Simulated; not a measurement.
**Al2Pd: from a trial structure to a relaxed crystal**

These are results of DFT PBE, scalar-relativistic, plane waves, PAW, not measurements. Cutoff 420 eV, Γ-centred k mesh, Gaussian smearing, no spin polarisation in the final step.

The start puts Al2Pd on the AlB2 structure type (P6/mmm, No. 191), with Pd in place of Al, Al in place of B, at a guessed volume.

```
CELL_PARAMETERS angstrom
3.76098 0.00000 0.00000
-1.88049 3.25711 0.00000
0.00000 0.00000 4.06086
ATOMIC_POSITIONS crystal
Al 0.33333 0.66667 0.50000
Al 0.66667 0.33333 0.50000
Pd 0.00000 0.00000 0.00000
```

Cell and atoms relax at zero pressure; the relaxation can't lower the symmetry of the start. After a coarse first stage the cell is made exact in the group found at 0.06 Å.

The zero of energy is the elements' standard structures at the same level; no fitted shifts are applied.

What does it relax into?

It keeps P6/mmm (No. 191), but not the shape of the type it started on. Conventional cell: a = 4.437 Å, c = 2.788 Å. Around Al lie 3 Al at 2.56 Å, 2 Al at 2.79 Å and 6 Pd at 2.92 Å; Pd is coordinated by 2 Pd at 2.79 Å and 12 Al at 2.92 Å.

```
Al Pd
1.0
     4.43663    0.00000    0.00000
    -2.21831    3.84223    0.00000
     0.00000    0.00000    2.78752
Al Pd
2 1
Direct
  0.33333 0.66667 0.50000
  0.66667 0.33333 0.50000
  0.00000 0.00000 0.00000
```

What are its volume, energy, density and gap?

The volume per atom is 15.84 Å³ and the density is 5.60 g/cm³. The energy over the elements is -0.23 eV/atom and the gap on the 12×12×16 mesh is 0 eV (a metal).

The final run used a 12×12×16 mesh on its 3-atom cell and 0.10 eV smearing. The k mesh leaves about 4 meV/atom of noise in metals. A later test with randomly moved atoms lowered the energy by 277 meV/atom on a coarse mesh, so it isn't stable against such moves and is likely a saddle point held by symmetry.

Cost: 7 runs of about 5.8 core-minutes in all, on AMD EPYC 9R14 (Zen 4) (shared hosts).